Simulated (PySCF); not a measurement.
Compound: 1,2,2-trimethylaziridine, C₅H₁₁N.
SMILES with atom numbers: `[CH3:1][N:2]1[CH2:3][C:4]1([CH3:5])[CH3:6]` (hydrogens: H7, H8, H9 on C1; H10, H11 on C3; H12, H13, H14 on C5; H15, H16, H17 on C6)

Computed, not measured: PBE0-D3(BJ)/def2-SVP geometry optimisation, gas phase in PySCF.

Task: What internal coordinates does the optimisation give?

Result: 
```
                   bond  length (Å)
                  C1–N2       1.439
                  N2–C3       1.441
                  C3–C4       1.491
           C4–C5, C4–C6       1.511
                  N2–C4       1.453
    C1–H7, C1–H8, C1–H9       1.104
         C3–H10, C3–H11       1.098
C5–H12 and 5 like bonds       1.101
```

Bonds in one row agree within 0.01 Å and their mean is given. A selection of angles:
```
     angle  degrees
  N2–C1–H7    109.0
  N2–C1–H9    114.9
  H7–C1–H8    107.5
  C1–N2–C3    119.4
  C1–N2–C4    121.6
  C3–N2–C4     62.0
  N2–C3–C4     59.4
 N2–C3–H10    116.8
 C4–C3–H10    120.9
 C4–C3–H11    116.7
H10–C3–H11    114.3
  C3–C4–C5    119.5
  C5–C4–C6    114.1
  N2–C4–C3     58.6
  N2–C4–C5    114.1
  N2–C4–C6    120.5
 C4–C5–H12    111.1
 C4–C5–H14    110.3
H12–C5–H13    107.9
H12–C5–H14    108.9
 C4–C6–H15    112.8
```

Dihedral angles: C1–N2–C3–C4 112° (anticlinal); N2–C3–C4–C5 102° (anticlinal); C1–N2–C4–C3 -109° (anticlinal). The mirror-image conformer, all signs reversed, is as good.

The 3-membered ring N2–C3–C4 has internal angles of 58.6° to 62.0°. The C–C distances run from 1.491 Å (C3–C4, drawn single) to 1.512 Å (C4–C6, drawn single), a spread of 0.021 Å. Of the pairs four or more bonds apart, H9···H15 is among the closest relative to their van der Waals radii: 2.19 Å, 91 % of the sum of Bondi's values. N2 (tertiary amine nitrogen) is pyramidal (angles 121.6°, 119.4° and 62.0°, sum 303.0°, 0.60 Å off the plane of its three neighbours).

Point group: C1 (no symmetry element, even within 0.4 Å). No frequency check.

The PBE0-D3(BJ)/def2-SVP geometry optimisation behind this (17 atoms in its input) took 70 s (wall time) on one thread (processor not recorded).
